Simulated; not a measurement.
## How far each method lies from UCCSDT(Q) for Ga₂PH⁺ (H-bridged), quartet

Geometry: that of the Ga2PH (H-bridged), triplet, kept fixed.

```yaml
atoms:
  - { symbol: Ga, position_ang: [0.0000, 0.3316, 1.3110] }
  - { symbol: P, position_ang: [0.0000, -1.5450, 0.0000] }
  - { symbol: Ga, position_ang: [0.0000, 0.3316, -1.3110] }
  - { symbol: H, position_ang: [0.0000, 1.5987, 0.0000] }
```

Basis cc-pVDZ. Correlated methods freeze the noble-gas cores and the filled d shells of p-block atoms, which leaves 11 electrons in 44 orbitals. Prefix R: restricted or restricted open-shell reference; prefix U: unrestricted. No spin–orbit coupling is included, and no scalar relativity.

Full CI isn't at hand for all of this; UCCSDT(Q) serves as the reference, and is uncertain by the last step of the cluster series or more. The frozen core follows each run's orbitals, which can shift R against U totals by a few meV for light atoms and by up to 0.1 eV past Ca.

The UHF ⟨S²⟩ is 3.789 and the T1 diagnostic (RCCSD) is 0.0365. The largest doubles amplitude (RCCSD) is 0.051. The T1 diagnostic (UCCSD) is 0.0282.

```csv
level,E − E(UHF) (eV)
UMP2,-4.5322
UCCSD,-5.5167
UCCSD(T),-5.7582
```

Question: Estimate how far UCCSDT(Q) in cc-pVDZ lies from UCCSD(T). The table doesn't fix it; the size of (T) and the diagnostics are the guide.

Answer: UCCSDT(Q) in cc-pVDZ lies 1.47 kcal/mol below UCCSD(T), which is 26 % of the (T) step (-5.57 kcal/mol). T1 is raised, and the rest is a large part of (T). The miss exceeds 1 kcal/mol.

The other levels:

```
 level  E − E(UCCSDT(Q)) (kcal/mol)  wall time
UCCSDT                         0.43          –
```

Run but not shown, since their state, orbitals or frozen core can't be matched to the reference's or they repeat it: RHF, RMP2, RCCSD, RCCSD(T), BCCD(T), RCCSDT, RCCSDT(Q).

Time and hardware: 118 timed runs behind this (inputs of 4 atoms; 9 unconverged or failed) lasted 7.5 s to 5.3 min of wall time each (median 36 s), on one thread of Arm Neoverse V1. Among them: CCSD(T)/cc-pVDZ (11 runs), 19 to 72 s each; BCCD(T)/cc-pVDZ (6 runs), 18 s to 2.2 min each; CCSDT(Q)/cc-pVDZ (14 runs), 41 s to 5.3 min each. Launch command: `dft run in.yaml --threads 1 --pin off --events-out ev --progress --plain --max-ram 2393MiB`. This isn't a like-for-like benchmark. The hosts were shared with other jobs. The program was a development build.
